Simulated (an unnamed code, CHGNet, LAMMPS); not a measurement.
**Corundum (α-Al2O3), volume per atom**

Reference value: 8.49 Å³/atom (measured, 300 K, copied from a table, unchecked, no zero-point or thermal correction; as tabulated in BurnMan's mineral tables).

| level (code) | value (Å³/atom) | difference (%) |
|---|---|---|
| ionic model grimes1999 (shell model, LAMMPS) | 8.51 | +0.2 |
| ionic model lewis1985b (shell model, LAMMPS) | 7.99 | -5.9 |
| ionic model pedone2006 (rigid ions, LAMMPS) | 8.34 | -1.8 |
| CHGNet-r²SCAN (CHGNet) | 8.47 | -0.2 |
| LDA (unnamed code) | 8.32 | -2.0 |
| PBE (unnamed code) | 8.76 | +3.2 |
| PBEsol (unnamed code) | 8.56 | +0.8 |
| PBE-D3(BJ) (unnamed code) | 8.60 | +1.3 |
| PBE-D4 (unnamed code) | 8.59 | +1.2 |
| rVV10 (unnamed code) | 8.81 | +3.8 |
| r²SCAN (unnamed code) | 8.49 | 0.0 |

Leaving aside ionic model grimes1999, ionic model lewis1985b, ionic model pedone2006, which can be fitted to such values or carry a doubt: The reference is not for a static lattice or low temperature, so close values are not ranked against it. The largest difference among the remaining levels is that of rVV10 (+3.8 %).

The measured value isn't corrected to a static lattice, so vibrations enter the comparison. A static lattice is as a rule a little smaller than the measured one.  Cutoffs and k meshes differ between the levels. The unnamed code's density-functional and Hartree–Fock values are scalar-relativistic unless marked +SOC, with PAW data made under PBE.

Empirical potentials (ionic model grimes1999, ionic model lewis1985b, ionic model pedone2006) are fitted to chosen data, which need not cover the solid at hand: agreement can be built in, and what lay outside the fit can be far off. Machine-learned potentials (CHGNet-r²SCAN) are trained on DFT data, which may include these solids.

Differences are worked out from the printed values.

The unnamed code is a program for electronic structure.
